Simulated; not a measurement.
Input for the program: R-PBE0/def2-TZVPPD on H2O (SMILES O) with ghost functions. Files ending in .json are basis or fitting sets from the Basis Set Exchange.

Input:
```yaml
crystal:
  periodic: [false, false, false]
  atoms:
    - {symbol: O, position_ang: [0.55588435, 0.48663644, 1.37382756]}
    - {symbol: H, position_ang: [1.00482369, -0.30707393, 1.06305605]}
    - {symbol: H, position_ang: [-0.25499551, 0.54365557, 0.85674840]}
basis:
  gaussian:
    orbitals: def2-TZVPPD.json
    ghost_atoms:
      - {symbol: Si, position_ang: [-0.84950661, -1.02473191, 3.76169367]}
      - {symbol: Si, position_ang: [0.31241015, 0.88732455, 4.47503948]}
      - {symbol: H, position_ang: [-1.91607668, -0.67536919, 2.79001050]}
      - {symbol: H, position_ang: [-1.50050644, -1.71894224, 4.90288408]}
      - {symbol: H, position_ang: [0.06365697, -1.99955479, 3.11388607]}
      - {symbol: H, position_ang: [-0.23680540, 2.10520185, 3.83691147]}
      - {symbol: H, position_ang: [1.75617005, 0.77018337, 4.16869814]}
      - {symbol: H, position_ang: [0.17002775, 1.04065008, 5.94682186]}
hamiltonian:
  xc: {name: PBE0}
scf: {lower_state_search: off}
```

Program output:

```
Functional definition: PBE0
[...]
these checks for a lower state are left out or cut short: stability, starts, cluster_reference, orbital_swaps, neighbouring_geometries, increment
integrals: 0.21 GiB planned
1218 factors; their error is unknown
mean field: 1.55 GiB planned
mean field evaluation 1: about -2074.4764 eV, gradient 5.0e1 eV
mean field evaluation 2: about -2067.1872 eV, gradient 8.1e1 eV
mean field evaluation 4: about -2078.4898 eV, gradient 2.8e-1 eV
mean field evaluation 8: about -2078.4954 eV, gradient 2.1e-1 eV
mean field -2078.49548160 eV, -76.3833000939 hartree, gradient 3.6e-6 eV, S^2 0.000000; 0 other end points of the search recorded, 0 dependent functions left out
reference -2078.49551004 eV, -76.3833011392 hartree; 5, 5 occupied and 267, 267 virtual orbitals, 1218 factors
Total energy: -2078.49551004 eV, -76.3833011392 hartree
Checks for a lower state left out: stability, starts, cluster_reference, orbital_swaps, neighbouring_geometries, increment
```

The run converged.

Cost: very roughly 5 core-seconds.
